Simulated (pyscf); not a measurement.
Structures and frequencies: ωB97X-D3(BJ)/def2-SVP in PySCF.

**Question.** Estimate the classical barrier height and the reaction energy of H₃C–O–Zn–CH₃ + hydrogen (H₂) → H₃C–ZnH + methanol (H₃C–OH) at ωB97M-D3(BJ)/def2-TZVP. The step runs on the singlet surface, breaks O–Zn, H–H and forms H–Zn, H–O; take the separated reactants as zero.

**Answer.** ΔE‡ = 0.93 eV, ΔE = +0.16 eV. Zero-point energy shifts the barrier by +0.09 eV. It is a four-centre exchange, with an imaginary mode of 1184i cm⁻¹. On the product side the descent ends in an adduct with a O–Zn contact (not fully relaxed), 0.40 eV under the separated products and 1.10 eV under the saddle at ωB97X-D3(BJ)/def2-TZVP. What is counted as broken (O–Zn) persists as a longer contact in the product adduct; parting that adduct is a step of its own. At the saddle there is, besides the forming H–Zn bond, a second short H–Zn contact that neither side keeps. The separated H₃C–O–Zn–CH₃ keeps one small imaginary mode (18i cm⁻¹), so it is not quite a minimum. One saddle was located; it need not be the lowest between these sides. Elements up to Kr have no core potential and no relativistic terms here.
